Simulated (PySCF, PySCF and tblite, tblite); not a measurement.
# isobutanol (C₄H₁₀O): conformers and averaged spectra, part 2 of 3

PySCF and tblite. Atoms count from 0. The steps go on from the part before.

### Step 6. DFT optimisation, start 3: PBE0-D3(BJ)/def2-SVP

Job settings and geometry (Å):

```
{"job": {"kind": "geom", "xc": "PBE0", "basis": "def2-SVP", "d3": "d3bj", "grid": 1, "maxiter": 40}, "charge": 0, "multiplicity": 1}
C      1.407511    -0.506658     0.323357
C      0.226193    -0.016400    -0.509535
C     -0.081117     1.449667    -0.201999
C     -1.004652    -0.905019    -0.264369
O     -1.432106    -0.928966     1.074923
H      1.136055    -0.528208     1.376324
H      2.264973     0.149725     0.195970
H      1.692219    -1.512551     0.024816
H      0.474082    -0.103480    -1.572991
H     -0.967304     1.780815    -0.740999
H     -0.241299     1.598670     0.864804
H      0.754279     2.078030    -0.501409
H     -0.763959    -1.942406    -0.509062
H     -1.825588    -0.578176    -0.921554
H     -1.643702    -0.027054     1.339813
```

The program printed:

```text
step   0  E = -233.22706921  max force = 0.012865
step   1  E = -233.22834527  max force = 0.002164
step   2  E = -233.22836269  max force = 0.000213
step   3  E = -233.22836707  max force = 0.000459
step   4  E = -233.22837405  max force = 0.001089
step   5  E = -233.22837632  max force = 0.000967
step   6  E = -233.22837806  max force = 0.000455
step   7  E = -233.22837710  max force = 0.000285
optimisation converged
```

It took 56 s on 1 thread of Arm Neoverse N1, shared host; peak memory 0.52 GiB.

Relaxing gained 0.036 eV and moved the atoms by 0.05 Å on average (rms).

### Step 7. DFT optimisation, start 4: PBE0-D3(BJ)/def2-SVP

Job settings and geometry (Å):

```
{"job": {"kind": "geom", "xc": "PBE0", "basis": "def2-SVP", "d3": "d3bj", "grid": 1, "maxiter": 40}, "charge": 0, "multiplicity": 1}
C     -0.896858    -1.134294     0.270388
C     -0.214479     0.228743     0.201363
C     -0.979585     1.176217    -0.717361
C      1.230032     0.073229    -0.279771
O      1.958852    -0.655727     0.685416
H     -0.984941    -1.563949    -0.725726
H     -1.892557    -1.040930     0.697092
H     -0.311500    -1.807628     0.890205
H     -0.176197     0.652043     1.209936
H     -1.005468     0.781518    -1.731288
H     -2.002634     1.292191    -0.368570
H     -0.511101     2.157637    -0.742281
H      1.678549     1.067921    -0.422665
H      1.240744    -0.450392    -1.247381
H      2.887046    -0.409310     0.629019
```

The program printed:

```text
step   0  E = -233.22557618  max force = 0.015844
step   1  E = -233.20056362  max force = 0.237279
step   2  E = -233.22343789  max force = 0.074684
step   3  E = -233.22732992  max force = 0.013862
step   4  E = -233.22760368  max force = 0.003554
step   5  E = -233.22774723  max force = 0.003700
step   6  E = -233.22790176  max force = 0.006724
step   7  E = -233.22802296  max force = 0.004694
step   8  E = -233.22805434  max force = 0.001244
step   9  E = -233.22806649  max force = 0.000664
step  10  E = -233.22807513  max force = 0.001370
step  11  E = -233.22808372  max force = 0.001170
step  12  E = -233.22808759  max force = 0.000390
optimisation converged
```

It took 92 s on 1 thread of Arm Neoverse N1, shared host; peak memory 0.51 GiB.

The energy fell by 0.068 eV, and the atoms moved 0.13 Å (root mean square).

### Step 8. DFT optimisation, start 5: PBE0-D3(BJ)/def2-SVP

Job settings and geometry (Å):

```
{"job": {"kind": "geom", "xc": "PBE0", "basis": "def2-SVP", "d3": "d3bj", "grid": 1, "maxiter": 40}, "charge": 0, "multiplicity": 1}
C     -0.951528    -1.206837     0.042807
C     -0.320941     0.117789     0.463094
C     -0.775117     1.249430    -0.454526
C      1.207427     0.004954     0.449046
O      1.649100    -0.291460    -0.858904
H     -2.035900    -1.128067     0.040170
H     -0.663333    -2.002904     0.726076
H     -0.615129    -1.467827    -0.956777
H     -0.618320     0.347690     1.492878
H     -0.361159     2.200080    -0.125126
H     -0.433840     1.054482    -1.467398
H     -1.859720     1.325535    -0.456779
H      1.520174    -0.787945     1.145021
H      1.645806     0.953961     0.792700
H      2.476516    -0.778117    -0.804062
```

The program printed:

```text
step   0  E = -233.22592067  max force = 0.010755
step   1  E = -233.17161814  max force = 0.395447
step   2  E = -233.21984047  max force = 0.104543
step   3  E = -233.22628067  max force = 0.031222
step   4  E = -233.22726177  max force = 0.002506
step   5  E = -233.22732885  max force = 0.001728
step   6  E = -233.22751758  max force = 0.003593
step   7  E = -233.22767856  max force = 0.005032
step   8  E = -233.22773940  max force = 0.003140
step   9  E = -233.22775891  max force = 0.000705
step  10  E = -233.22776298  max force = 0.000262
optimisation converged
```

Run time: 80 s. Hardware: 1 thread of Arm Neoverse N1, shared host; peak memory 0.5 GiB.

Relaxing gained 0.050 eV and moved the atoms by 0.11 Å on average (rms).

### Step 9. Shieldings, conformer 1: PBE0/pcSseg-1 in dichloromethane

Job settings and geometry (Å):

```
{"job": {"xc": "PBE0", "basis": "pcSseg-1", "solvent": "dichloromethane", "kind": "nmr", "pop": true}, "charge": 0, "multiplicity": 1}
C     -0.749845     1.422469    -0.154439
C     -0.041729     0.084693    -0.319931
C     -0.944071    -1.090534     0.030897
C      1.246613     0.052712     0.499694
O      1.977008    -1.135249     0.356511
H     -0.104328     2.265599    -0.447412
H     -1.049473     1.580081     0.895137
H     -1.662270     1.469784    -0.767896
H      0.253679    -0.013910    -1.384025
H     -0.388480    -2.037210    -0.028849
H     -1.325142    -0.992870     1.061372
H     -1.812462    -1.148987    -0.643077
H      0.997243     0.135050     1.571642
H      1.860976     0.942264     0.250043
H      2.226414    -1.218204    -0.569876
```

The program printed:

```text
coarse grid: 11632 points
cycle   1  E = -233.2493550129  dE =  3.239e-01  |g| = 6.252e-01  |ddm| = 3.100e+00
cycle   2  E = -233.2064580797  dE =  4.290e-02  |g| = 8.059e-01  |ddm| = 1.076e+00
cycle   3  E = -233.3265494292  dE = -1.201e-01  |g| = 6.088e-02  |ddm| = 6.609e-01
cycle   4  E = -233.3271280000  dE = -5.786e-04  |g| = 2.797e-02  |ddm| = 6.105e-02
cycle   5  E = -233.3273089222  dE = -1.809e-04  |g| = 3.746e-03  |ddm| = 2.517e-02
cycle   6  E = -233.3273117105  dE = -2.788e-06  |g| = 1.261e-03  |ddm| = 3.530e-03
final grid: 109760 points
cycle   7  E = -233.3679810041  dE = -2.654e-05  |g| = 9.569e-03  |ddm| = 2.343e-02
cycle   8  E = -233.3679663574  dE =  1.465e-05  |g| = 1.288e-02  |ddm| = 1.710e-02
cycle   9  E = -233.3680012331  dE = -3.488e-05  |g| = 8.616e-04  |ddm| = 9.781e-03
cycle  10  E = -233.3680013767  dE = -1.436e-07  |g| = 1.418e-04  |ddm| = 7.119e-04
cycle  11  E = -233.3680013806  dE = -3.972e-09  |g| = 3.376e-05  |ddm| = 1.413e-04
cycle  12  E = -233.3680013808  dE = -2.269e-10  |g| = 1.261e-05  |ddm| = 3.367e-05
converged SCF energy = -233.3680013808

GIAO shielding tensors (ppm)
atom      isotropic    diamagn.    paramagn.     s11        s22        s33       span
  0 C      165.405     247.797     -82.391    150.855    156.885    188.477     37.623
  1 C      149.705     246.679     -96.974    138.940    150.615    159.559     20.618
  2 C      165.158     248.164     -83.006    148.970    160.949    185.555     36.586
  3 C      112.564     244.836    -132.272     82.545    106.748    148.399     65.854
  4 O      304.148     389.478     -85.330    259.897    294.840    357.706     97.808
  5 H       30.327      29.902       0.425     25.931     27.860     37.190     11.259
  6 H       30.808      30.260       0.548     27.231     28.702     36.491      9.260
  7 H       30.224      29.776       0.448     26.064     27.875     36.734     10.670
  8 H       29.972      32.606      -2.634     26.945     28.068     34.903      7.958
  9 H       29.574      30.273      -0.699     24.506     29.037     35.179     10.673
 10 H       30.876      30.510       0.365     27.610     28.333     36.685      9.075
 11 H       30.333      30.088       0.245     26.272     27.855     36.871     10.599
 12 H       28.386      30.171      -1.785     24.173     29.184     31.800      7.627
 13 H       27.523      30.390      -2.866     22.144     28.962     31.464      9.320
 14 H       31.052      31.973      -0.922     22.418     27.805     42.932     20.514
```

It took 19 s on 1 thread of Arm Neoverse N1, shared host; peak memory 0.76 GiB.

Key values: HOMO -7.69 eV, LUMO 1.57 eV; dipole 2.03 D.

### Step 10. Shieldings, conformer 2: PBE0/pcSseg-1 in dichloromethane

Job settings and geometry (Å):

```
{"job": {"xc": "PBE0", "basis": "pcSseg-1", "solvent": "dichloromethane", "kind": "nmr", "pop": false}, "charge": 0, "multiplicity": 1}
C     -0.535507     1.205179     0.074505
C     -0.823872    -0.281916    -0.090794
C     -2.023267    -0.716002     0.740985
C      0.398129    -1.129326     0.260376
O      1.530201    -0.849070    -0.515731
H     -0.266427     1.443986     1.118199
H     -1.412823     1.815907    -0.187807
H      0.289903     1.531718    -0.577813
H     -1.043938    -0.471151    -1.156926
H     -2.923654    -0.141045     0.476421
H     -2.252894    -1.783142     0.594390
H     -1.836047    -0.559938     1.816789
H      0.162106    -2.192592     0.091426
H      0.608568    -1.023091     1.346575
H      1.837354     0.034013    -0.289556
```

The program printed:

```text
coarse grid: 11632 points
cycle   1  E = -233.2489740676  dE =  3.262e-01  |g| = 6.239e-01  |ddm| = 3.099e+00
cycle   2  E = -233.2073841019  dE =  4.159e-02  |g| = 8.015e-01  |ddm| = 1.093e+00
cycle   3  E = -233.3255369289  dE = -1.182e-01  |g| = 6.141e-02  |ddm| = 6.715e-01
cycle   4  E = -233.3261346015  dE = -5.977e-04  |g| = 2.767e-02  |ddm| = 6.100e-02
cycle   5  E = -233.3263120624  dE = -1.775e-04  |g| = 3.957e-03  |ddm| = 2.525e-02
cycle   6  E = -233.3263152450  dE = -3.183e-06  |g| = 1.186e-03  |ddm| = 3.795e-03
final grid: 109760 points
cycle   7  E = -233.3675429532  dE = -3.068e-05  |g| = 9.887e-03  |ddm| = 2.672e-02
cycle   8  E = -233.3675272506  dE =  1.570e-05  |g| = 1.331e-02  |ddm| = 1.771e-02
cycle   9  E = -233.3675645417  dE = -3.729e-05  |g| = 8.926e-04  |ddm| = 1.021e-02
cycle  10  E = -233.3675646942  dE = -1.525e-07  |g| = 1.589e-04  |ddm| = 7.464e-04
cycle  11  E = -233.3675646992  dE = -5.073e-09  |g| = 3.488e-05  |ddm| = 1.584e-04
cycle  12  E = -233.3675646995  dE = -2.398e-10  |g| = 1.343e-05  |ddm| = 3.566e-05
converged SCF energy = -233.3675646995

GIAO shielding tensors (ppm)
atom      isotropic    diamagn.    paramagn.     s11        s22        s33       span
  0 C      166.242     249.427     -83.185    150.055    162.165    186.506     36.450
  1 C      151.630     246.602     -94.972    141.729    151.703    161.458     19.729
  2 C      165.434     246.747     -81.313    150.228    157.242    188.833     38.605
  3 C      112.473     243.683    -131.210     81.832    107.424    148.163     66.332
  4 O      308.828     391.239     -82.411    292.540    305.414    328.531     35.991
  5 H       30.930      31.167      -0.237     27.816     28.211     36.764      8.948
  6 H       30.241      30.336      -0.095     26.077     27.915     36.731     10.653
  7 H       29.949      31.546      -1.597     25.152     28.774     35.920     10.768
  8 H       29.788      31.952      -2.164     26.652     27.746     34.966      8.315
  9 H       30.263      28.757       1.506     26.041     27.891     36.857     10.816
 10 H       30.363      28.826       1.536     25.839     27.878     37.371     11.531
 11 H       30.801      29.533       1.268     27.315     28.764     36.325      9.011
 12 H       27.706      29.877      -2.171     22.746     29.042     31.329      8.584
 13 H       28.213      30.585      -2.372     23.380     29.252     32.006      8.627
 14 H       30.209      33.225      -3.016     20.493     28.897     41.236     20.743
```

It took 17 s on 1 thread of Arm Neoverse N1, shared host; peak memory 0.78 GiB.

In short: HOMO -7.68 eV, LUMO 1.54 eV; dipole 1.95 D.

### Step 11. Shieldings, conformer 3: PBE0/pcSseg-1 in dichloromethane

Job settings and geometry (Å):

```
{"job": {"xc": "PBE0", "basis": "pcSseg-1", "solvent": "dichloromethane", "kind": "nmr", "pop": false}, "charge": 0, "multiplicity": 1}
C      1.649618    -0.506130     0.411977
C      0.490640     0.010710    -0.431286
C      0.201041     1.480082    -0.142005
C     -0.759369    -0.848900    -0.235173
O     -1.226411    -0.868486     1.088131
H      1.374685    -0.501052     1.478054
H      2.550492     0.113596     0.284137
H      1.910034    -1.541913     0.143376
H      0.761114    -0.077704    -1.499988
H     -0.619765     1.865373    -0.768602
H     -0.076620     1.630084     0.915647
H      1.086006     2.107651    -0.327272
H     -0.528374    -1.895151    -0.493863
H     -1.549336    -0.513316    -0.938524
H     -1.530104     0.017104     1.310567
```

The program printed:

```text
coarse grid: 11632 points
cycle   1  E = -233.2474265202  dE =  3.219e-01  |g| = 6.292e-01  |ddm| = 3.095e+00
cycle   2  E = -233.1999350584  dE =  4.749e-02  |g| = 8.228e-01  |ddm| = 1.088e+00
cycle   3  E = -233.3256560906  dE = -1.257e-01  |g| = 6.169e-02  |ddm| = 6.756e-01
cycle   4  E = -233.3262591368  dE = -6.030e-04  |g| = 2.730e-02  |ddm| = 5.915e-02
cycle   5  E = -233.3264293689  dE = -1.702e-04  |g| = 4.651e-03  |ddm| = 2.417e-02
cycle   6  E = -233.3264339455  dE = -4.577e-06  |g| = 1.084e-03  |ddm| = 4.392e-03
final grid: 109760 points
cycle   7  E = -233.3674107968  dE = -3.187e-05  |g| = 9.630e-03  |ddm| = 2.474e-02
cycle   8  E = -233.3673969400  dE =  1.386e-05  |g| = 1.276e-02  |ddm| = 1.662e-02
cycle   9  E = -233.3674315444  dE = -3.460e-05  |g| = 8.814e-04  |ddm| = 9.302e-03
cycle  10  E = -233.3674316916  dE = -1.471e-07  |g| = 1.677e-04  |ddm| = 7.295e-04
cycle  11  E = -233.3674316970  dE = -5.413e-09  |g| = 3.558e-05  |ddm| = 1.582e-04
cycle  12  E = -233.3674316972  dE = -2.386e-10  |g| = 1.388e-05  |ddm| = 3.604e-05
converged SCF energy = -233.3674316972

GIAO shielding tensors (ppm)
atom      isotropic    diamagn.    paramagn.     s11        s22        s33       span
  0 C      165.309     247.465     -82.157    144.611    163.779    187.536     42.925
  1 C      152.460     246.396     -93.937    146.300    149.850    161.229     14.929
  2 C      166.283     248.809     -82.526    145.265    164.121    189.462     44.197
  3 C      114.377     244.030    -129.653     91.431    112.674    139.027     47.596
  4 O      327.855     390.811     -62.956    288.405    320.370    374.792     86.387
  5 H       29.955      30.129      -0.174     26.036     29.455     34.375      8.338
  6 H       30.431      29.537       0.895     25.914     28.652     36.728     10.814
  7 H       30.327      29.559       0.768     26.049     27.424     37.508     11.459
  8 H       29.902      31.903      -2.001     26.204     27.710     35.793      9.589
  9 H       30.405      30.455      -0.050     26.168     27.384     37.664     11.495
 10 H       30.317      31.230      -0.913     26.710     29.335     34.907      8.196
 11 H       30.261      29.964       0.298     25.891     28.300     36.592     10.700
 12 H       27.802      29.915      -2.113     23.377     27.488     32.542      9.165
 13 H       27.571      30.277      -2.706     22.687     27.285     32.742     10.054
 14 H       30.645      32.741      -2.096     20.463     28.783     42.688     22.224
```

Run time: 17 s. Hardware: 1 thread of Arm Neoverse N1, shared host; peak memory 0.81 GiB.

Key values: HOMO -7.70 eV, LUMO 1.42 eV; dipole 2.01 D.

[end of part 2 of 3]
